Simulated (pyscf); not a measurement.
Single points on ωB97X-D3(BJ)/def2-SVP structures (PySCF, gas phase).

**Question.** For the elementary gas-phase step `[OH][SiH]([F])[F]` + `[H][H]` → `[OH][SiH2][F]` + `[FH]` (singlet surface; F–Si, H–H broken, H–Si, F–H formed), what barrier and reaction energy does ωB97M-D3(BJ)/def2-TZVP give, measured from the separated reactants?

**Answer.** ΔE‡ = 251.5 kJ/mol, ΔE = +146.0 kJ/mol. Zero-point energy shifts the barrier by +13.9 kJ/mol. It is a four-centre exchange, with an imaginary mode of 1123i cm⁻¹. The same reactants have a lower exit, to F–SiH₂–F + H₂O (barrier +228.8 kJ/mol at ωB97M-D3(BJ)/def2-TZVP, against +251.5 kJ/mol here). One saddle was located; it need not be the lowest between these sides.
